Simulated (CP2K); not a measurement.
**triplet [NO3]−, step by step**

Aim: a series of 9 runs (UBLYP/cc-pVDZ, BLYP/aug-cc-pVDZ, UBLYP/aug-cc-pVDZ, BLYP/cc-pVTZ, UBLYP/cc-pVTZ, BLYP/aug-cc-pVTZ, UBLYP/aug-cc-pVTZ, BLYP/cc-pVQZ, and more) of NO3. 

Program for the calculation: CP2K 2026.2.

1 further run of the same task is left out (set aside as unsound or not needed).

### Step 1. The structure to begin with

The species is [NO3]− (4 atoms), meant as a triplet with charge -1. As SMILES of the parent species, `O=[N+]([O-])[O-]`. Geometry: relaxed at PBE0-D4/def2-TZVPD. That shape belongs to the parent species and isn't relaxed for this state.

Bond lengths: O1–N2 1.247 Å, N2–O3 1.247 Å, N2–O4 1.247 Å. Angles: O1–N2–O3 120.0°, O1–N2–O4 120.0°, O3–N2–O4 120.0°.

### Step 2. Energy and forces at UBLYP/cc-pVDZ (run 1)

job.inp reads:

```
&GLOBAL
 PROJECT_NAME job
 RUN_TYPE ENERGY_FORCE
 PRINT_LEVEL MEDIUM
&END

&FORCE_EVAL
 METHOD QUICKSTEP
 &DFT
  BASIS_SET_FILE_NAME ./cc_pvdz.basis
  POTENTIAL_FILE_NAME POTENTIAL
  CHARGE -1
  MULTIPLICITY 3
  LSD T
  &QS
   METHOD GAPW
   EPS_DEFAULT 1.0E-10
  &END
  &MGRID
   CUTOFF 280
   REL_CUTOFF 50
   NGRIDS 4
  &END
  &POISSON
   PERIODIC NONE
   POISSON_SOLVER WAVELET
  &END
  &SCF
   SCF_GUESS ATOMIC
   EPS_SCF 1.0E-06
   MAX_SCF 30
   &OT ON
    MINIMIZER DIIS
    PRECONDITIONER FULL_ALL
   &END
   &OUTER_SCF
    EPS_SCF 1.0E-06
    MAX_SCF 8
   &END
  &END
  &XC
   &XC_FUNCTIONAL
    &GGA_X_B88
    &END
    &GGA_C_LYP
    &END
   &END
  &END
  &PRINT
   &MOMENTS
    PERIODIC F
    REFERENCE COM
    MAX_MOMENT 1
   &END
   &MO_CUBES
    NLUMO 1
    NHOMO -1
    WRITE_CUBE F
   &END
   &HIRSHFELD OFF
   &END
  &END
 &END
 &SUBSYS
  &CELL
   ABC [angstrom] 13.1 13.1 13.1
   PERIODIC NONE
  &END
  &COORD
   O      0.296520     0.524040     1.091530
   N      0.000000     0.000000     0.000000
   O      0.470440    -1.113360    -0.305120
   O     -0.766950     0.589330    -0.786420
  &END
  &TOPOLOGY
   &CENTER_COORDINATES
   &END
  &END
  &KIND O
   BASIS_SET cc-pVDZ
   POTENTIAL ALL
  &END
  &KIND N
   BASIS_SET cc-pVDZ
   POTENTIAL ALL
  &END
 &END
 &PRINT
  &FORCES ON
  &END
 &END
&END
```

The run is started by

```
$ OMP_NUM_THREADS=2 cp2k.psmp -i job.inp > job.out 2>&1
```

Standard output:

```text
CP2K| version string:                                       CP2K version 2026.2
[...]
 GLOBAL| Method name                                                        CP2K
[...]
 GLOBAL| Run type                                                   ENERGY_FORCE
[...]
 DFT| Spin unrestricted (spin-polarized) Kohn-Sham calculation               UKS
 DFT| Multiplicity                                                             3
[...]
 DFT| Charge                                                                  -1
[...]
 FUNCTIONAL| GGA_X_B88:
[...]
 FUNCTIONAL| GGA_C_LYP:
[...]
 QS| Method:                                                                GAPW
[...]
 QS| Density cutoff [a.u.]:                                                140.0
[...]
 QS| Relative density cutoff [a.u.]:                                        25.0
[...]
                             - Atoms:                                          4
[...]
                             - Spherical basis functions:                     56
[...]
 Number of electrons:                                                         17
[...]
     1 OT DIIS     0.15E+00    2.6     0.23724568      -265.7218514344 -2.66E+02
[...]
    10 OT DIIS     0.15E+00    2.2     0.00000047      -280.1966375107  1.89E-10
  *** SCF run converged in    10 steps ***
[...]
  Overlap energy of the core charge distribution:               0.00000004354847
  Self energy of the core charge distribution:               -266.52993742679018
  Core Hamiltonian energy:                                    -25.77630670477247
  Hartree energy:                                              49.33926095359998
  Exchange-correlation energy:                                -13.92266026765243
[...]
                     Mulliken Population Analysis
 #  Atom  Element  Kind  Atomic population (alpha,beta) Net charge  Spin moment
       1     O        1         4.455624     3.938487    -0.394111     0.517137
       2     N        2         3.633863     3.183899     0.182238     0.449963
       3     O        1         4.455406     3.938731    -0.394136     0.516675
       4     O        1         4.455108     3.938883    -0.393991     0.516225
 # Total charge and spin       17.000000    15.000000    -1.000000     2.000000
[...]
  Dipole moment [Debye]
    X= -0.1573421E-03 Y= -0.2906225E-03 Z=  0.4237951E-03  Total=      0.0005374
[...]
 HOMO - LUMO gap [eV] :    1.396217
 ENERGY| Total FORCE_EVAL ( QS ) energy [hartree]           -280.196637510693392
 FORCES| Atomic forces [hartree/bohr]
 FORCES|   Atom     x               y               z               |f|
 FORCES|      1  2.62850496E-02  4.66459851E-02  9.66602052E-02   1.10498629E-01
 FORCES|      2  4.18468004E-05  5.23309809E-05  2.40938331E-05   7.12053303E-05
 FORCES|      3  4.06490383E-02 -9.88267146E-02 -2.76215046E-02   1.10372149E-01
 FORCES|      4 -6.73929259E-02  5.22157043E-02 -6.97653975E-02   1.10161232E-01
 FORCES| Sum    -4.16991152E-04  8.73057330E-05 -7.02603124E-04
 FORCES| Total atomic force                                       8.21678199E-04
[...]
```

It took 94 s on 2 threads of Arm Neoverse V2, shared host; peak memory 1.2 GiB.

### Step 3. The singlet: energy and forces at BLYP/aug-cc-pVDZ (run 2)

job.inp reads:

```
&global
   project_name job
   run_type ENERGY_FORCE
   print_level MEDIUM
&end global

&force_eval
   method Quickstep
   &dft
      basis_set_file_name ./aug_cc_pvdz.basis
      potential_file_name POTENTIAL
      charge -1
      &qs
         method GAPW
         eps_default 1.0E-10
      &end qs
      # plane-wave cutoff in Ry
      &mgrid
         cutoff 280
         rel_cutoff 50
         ngrids 4
      &end mgrid
      &poisson
         periodic NONE
         poisson_solver WAVELET
      &end poisson
      &scf
         scf_guess ATOMIC
         eps_scf 1.0E-06
         max_scf 150
         added_mos 3
         &diagonalization
            algorithm STANDARD
         &end diagonalization
         &mixing
            method BROYDEN_MIXING
            alpha 0.2
            nbuffer 8
         &end mixing
      &end scf
      &xc
         &xc_functional
            &gga_x_b88
            &end gga_x_b88
            &gga_c_lyp
            &end gga_c_lyp
         &end xc_functional
      &end xc
      &print
         &moments
            periodic F
            reference COM
            max_moment 1
         &end moments
         &mo ON
            energies T
            occupation_numbers T
            ndigits 6
            &each
               qs_scf 0
            &end each
            add_last NUMERIC
         &end mo
         &hirshfeld OFF
         &end hirshfeld
      &end print
   &end dft
   # atoms, cell and kinds
   &subsys
      &cell
         abc 13.1 13.1 13.1
         periodic NONE
      &end cell
      &coord
         O      0.296520     0.524040     1.091530
         N      0.000000     0.000000     0.000000
         O      0.470440    -1.113360    -0.305120
         O     -0.766950     0.589330    -0.786420
      &end coord
      &topology
         &center_coordinates
         &end center_coordinates
      &end topology
      &kind O
         basis_set aug-cc-pVDZ
         potential ALL
      &end kind
      &kind N
         basis_set aug-cc-pVDZ
         potential ALL
      &end kind
   &end subsys
   &print
      &forces ON
      &end forces
   &end print
&end force_eval
```

The run is started by

```
$ OMP_NUM_THREADS=2 cp2k.psmp job.inp > job.out
```

Standard output:

```text
CP2K| version string:                                       CP2K version 2026.2
 CP2K| Input file name                                                   job.inp

[... 215 lines left out ...]
  Step     Update method      Time    Convergence         Total energy    Change
[... 34 lines left out ...]
  Core Hamiltonian energy:                                    -26.47578899328940
  Hartree energy:                                              49.65296393959735
  Exchange-correlation energy:                                -13.72967891123456
[... 1 line left out ...]
  GAPW| Exc from hard and soft atomic rho1:                   -19.07408666989188
  GAPW| local Eh = 1 center integrals:                         -4.24379755598693

  Total energy:                                              -280.40032557404709

 *******************************************************************************
 *   ___                                                                       *
 *  /   \                                                                      *
 * [ABORT]                                                                     *
 *  \___/     SCF run NOT converged. To continue the calculation regardless,   *
 *    |             please set the keyword IGNORE_CONVERGENCE_FAILURE.         *
 *  O/|                                                                        *
 * /| |                                                                        *
 * / \                                                            qs_scf.F:702 *
 *******************************************************************************

 ===== Routine Calling Stack =====

            4 scf_env_do_scf
            3 qs_energies
            2 qs_forces
            1 CP2K

Program received signal SIGABRT: Process abort signal.
```

It took 4.5 min on 2 threads of Arm Neoverse V2, shared host; peak memory 1.8 GiB.

No converged result was reached.

Runs 3 to 8 aren't shown in full; the table further down has their settings and results.

### Step 4. Energy and gradient at UBLYP/cc-pVQZ (run 9)

job.inp reads:

```
&GLOBAL
    PROJECT_NAME job
    RUN_TYPE ENERGY_FORCE
    PRINT_LEVEL MEDIUM
&END

&FORCE_EVAL
    METHOD QS
    &DFT
        BASIS_SET_FILE_NAME ./cc_pvqz.basis
        POTENTIAL_FILE_NAME POTENTIAL
        CHARGE -1
        MULTIPLICITY 3
        UKS T
        &QS
            METHOD GAPW
            EPS_DEFAULT 1.0E-10
        &END
        ! plane-wave cutoff in Ry
        &MGRID
            CUTOFF 280
            REL_CUTOFF 50
            NGRIDS 4
        &END
        ! cluster boundary conditions
        &POISSON
            PERIODIC NONE
            POISSON_SOLVER WAVELET
        &END
        &SCF
            SCF_GUESS ATOMIC
            EPS_SCF 1.0E-06
            MAX_SCF 30
            &OT
                MINIMIZER DIIS
                PRECONDITIONER FULL_ALL
            &END
            &OUTER_SCF
                EPS_SCF 1.0E-06
                MAX_SCF 8
            &END
        &END
        &XC
            &XC_FUNCTIONAL
                &GGA_X_B88
                &END
                &GGA_C_LYP
                &END
            &END
        &END
        &PRINT
            &MOMENTS
                PERIODIC F
                REFERENCE COM
                MAX_MOMENT 1
            &END
            &MO_CUBES
                NLUMO 1
                NHOMO -1
                WRITE_CUBE F
            &END
            &HIRSHFELD OFF
            &END
        &END
    &END
    &SUBSYS
        ! vacuum box
        &CELL
            ABC 13.1 13.1 13.1
            PERIODIC NONE
        &END
        &COORD
            O      0.296520     0.524040     1.091530
            N      0.000000     0.000000     0.000000
            O      0.470440    -1.113360    -0.305120
            O     -0.766950     0.589330    -0.786420
        &END
        &TOPOLOGY
            &CENTER_COORDINATES
            &END
        &END
        &KIND O
            BASIS_SET cc-pVQZ
            POTENTIAL ALL
        &END
        &KIND N
            BASIS_SET cc-pVQZ
            POTENTIAL ALL
        &END
    &END
    &PRINT
        &FORCES ON
        &END
    &END
&END
```

The run is started by

```
$ OMP_NUM_THREADS=2 cp2k.psmp job.inp > job.out
```

Standard output:

```text
CP2K| version string:                                       CP2K version 2026.2
[...]
 GLOBAL| Method name                                                        CP2K
[...]
 GLOBAL| Run type                                                   ENERGY_FORCE
[...]
 DFT| Spin unrestricted (spin-polarized) Kohn-Sham calculation               UKS
 DFT| Multiplicity                                                             3
[...]
 DFT| Charge                                                                  -1
[...]
 FUNCTIONAL| GGA_X_B88:
[...]
 FUNCTIONAL| GGA_C_LYP:
[...]
 QS| Method:                                                                GAPW
[...]
 QS| Density cutoff [a.u.]:                                                140.0
[...]
 QS| Relative density cutoff [a.u.]:                                        25.0
[...]
                             - Atoms:                                          4
[...]
                             - Spherical basis functions:                    220
[...]
 Number of electrons:                                                         17
[...]
     1 OT DIIS     0.15E+00    2.7     0.07978787      -269.3817311273 -2.69E+02
[...]
    28 OT DIIS     0.15E+00    2.4     0.00000065      -280.3472310411 -2.97E-10
  *** SCF run converged in    28 steps ***
[...]
  Overlap energy of the core charge distribution:               0.00000004354847
  Self energy of the core charge distribution:               -266.52993742679018
  Core Hamiltonian energy:                                    -25.77276914292254
  Hartree energy:                                              45.07511658167132
  Exchange-correlation energy:                                -11.67692515100370
[...]
                     Mulliken Population Analysis
 #  Atom  Element  Kind  Atomic population (alpha,beta) Net charge  Spin moment
       1     O        1         4.481085     3.964064    -0.445149     0.517021
       2     N        2         3.556979     3.107704     0.335317     0.449274
       3     O        1         4.481141     3.963972    -0.445113     0.517169
       4     O        1         4.480795     3.964260    -0.445055     0.516536
 # Total charge and spin       17.000000    15.000000    -1.000000     2.000000
[...]
  Dipole moment [Debye]
    X=  0.1935977E-03 Y=  0.8309549E-04 Z=  0.8879750E-04  Total=      0.0002286
[...]
 WARNING : did not converge in ot_eigensolver
 number of iterations          299  exceeded maximum
 current gradient / target gradient   2.5525265026468845E-003  /    1.0000000000000001E-005
[...]
 HOMO - LUMO gap [eV] :    1.471741
 ENERGY| Total FORCE_EVAL ( QS ) energy [hartree]           -280.347231042679368
 FORCES| Atomic forces [hartree/bohr]
 FORCES|   Atom     x               y               z               |f|
 FORCES|      1  2.34029215E-02  4.13601792E-02  8.61308266E-02   9.83711362E-02
 FORCES|      2  1.99156038E-05  2.62809183E-05  1.01648178E-05   3.45056729E-05
 FORCES|      3  3.71229696E-02 -8.78645588E-02 -2.40759282E-02   9.83765515E-02
 FORCES|      4 -6.05239392E-02  4.65260672E-02 -6.20885714E-02   9.84012848E-02
 FORCES| Sum     2.18675513E-05  4.79685003E-05 -2.35081768E-05
 FORCES| Total atomic force                                       5.77217567E-05
[...]
```

Run time: 2.5 min. Hardware: 2 threads of Arm Neoverse V2, shared host; peak memory 1.3 GiB.

### Step 5. All runs side by side

```
run              level  iteration cap  solver  partner    energy (Eh)  HOMO energy (eV)   ⟨S²⟩  largest force (eV/Å)  wall time
  1      UBLYP/cc-pVDZ             30      OT  triplet    -280.196638              5.90  2.003                 5.682       94 s
  2   BLYP/aug-cc-pVDZ            150    DIAG     base  not converged                 –      –                     –    4.5 min
  3  UBLYP/aug-cc-pVDZ             30      OT  triplet    -280.275089              3.87  2.006                 5.064    2.7 min
  4       BLYP/cc-pVTZ            150    DIAG     base    -280.442972              1.29      –                 2.118       56 s
  5      UBLYP/cc-pVTZ             30      OT  triplet    -280.311001              4.97  2.005                 5.204    1.9 min
  6   BLYP/aug-cc-pVTZ            150    DIAG     base    -280.466429              0.50      –                 2.184       67 s
  7  UBLYP/aug-cc-pVTZ             30      OT  triplet    -280.341512              3.74  2.006                 4.587    2.2 min
  8       BLYP/cc-pVQZ            150    DIAG     base    -280.477863              0.92      –                 2.055    1.7 min
  9      UBLYP/cc-pVQZ             30      OT  triplet    -280.347231              4.56  2.005                 5.060    2.5 min
```

### Step 6. Results

| quantity | value |
| --- | --- |
| run 9, UBLYP/cc-pVQZ: total energy | -280.34723 Eh |
| run 9, UBLYP/cc-pVQZ: HOMO energy (highest over α and β) | 4.56 eV |
| run 9, UBLYP/cc-pVQZ: ⟨S²⟩ | 2.005 |
| run 9, UBLYP/cc-pVQZ: largest force on an atom | 5.060 eV/Å |
| vertical energy of the triplet above the singlet, BLYP/cc-pVTZ | 3.591 eV |
| vertical energy of the triplet above the singlet, BLYP/aug-cc-pVTZ | 3.399 eV |
| vertical energy of the triplet above the singlet, BLYP/cc-pVQZ | 3.555 eV |

What this shows: At BLYP/cc-pVTZ: at this shape the triplet lies 3.59 eV (346 kJ/mol) above the singlet. At BLYP/aug-cc-pVTZ: at this shape the triplet lies 3.40 eV (328 kJ/mol) above the singlet. At BLYP/cc-pVQZ: at this shape the triplet lies 3.55 eV (343 kJ/mol) above the singlet. In runs 1, 3, 4, 5, 6, 7, 8, 9 the HOMO lies above zero, so the outermost electron may be held by the basis alone. All runs together took 19 min, the longest 4.5 min. 1 of the 9 runs did not end normally.
